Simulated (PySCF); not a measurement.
Compound: β–propiolactone, C₃H₄O₂.
Numbering: `[O:1]=[C:2]1[CH2:3][CH2:4][O:5]1`

Definitions: NICS(0) = −σiso at the ring centroid; NICS(1) = −σiso and NICS(1)zz = −σzz at ±1 Å along the ring normal z. Level: GIAO PBE0/pcSseg-2 (PySCF, non-relativistic, gas phase) on the PBE0-D3(BJ)/def2-TZVP geometry, one conformer.

Ring bond lengths (Å), with Mayer bond orders in brackets: C2–C3 1.519 (0.98), C3–C4 1.525 (1.03), C4–O5 1.455 (0.89), O5–C2 1.365 (1.11).

Q: What do the NICS probes read (ppm)?

A: 
```
       ring                                             type  NICS(0)  NICS(1), two faces  NICS(1)zz, two faces  rms pucker (Å)  centre to ring atoms, mean (Å)
C2–C3–C4–O5  4-membered ring with O; formal bonds all single     -2.5         -1.3 / -1.3           -1.4 / -1.4            0.00                            1.04
```

Q: What do they say, and how far can they be read as aromaticity?

A: 
- C2–C3–C4–O5: mean NICS(1)zz -1.4 ppm, near zero. C3, C4 have four or more neighbours, and the NICS criterion for π rings isn't applied.

Q: What field does 7.05 T along the ring normal induce along that normal at the second NICS(1) probe listed for ring C2–C3–C4–O5, 1 Å off the ring?

A: NICSzz × B0 = -1.4 ppm × 7.05 T = -10 μT, against the applied field.

Q: Give the inner angles of the rings and the Hirshfeld charges of the ring atoms.

A: 
- C2–C3–C4–O5: C2 94.2° (+0.204 e), C3 83.5° (-0.083 e), C4 90.4° (+0.006 e), O5 91.9° (-0.126 e); sum 360.0° against 360° for a flat convex ring.

On Intel Xeon Platinum 8259CL at 2.50 GHz, one thread, no GPU, on a shared host, this took 33 s of wall time (with the writing of density and orbital grids) and 1.0 GiB of memory at its peak. This is the whole shielding run at PBE0/pcSseg-2, SCF included.
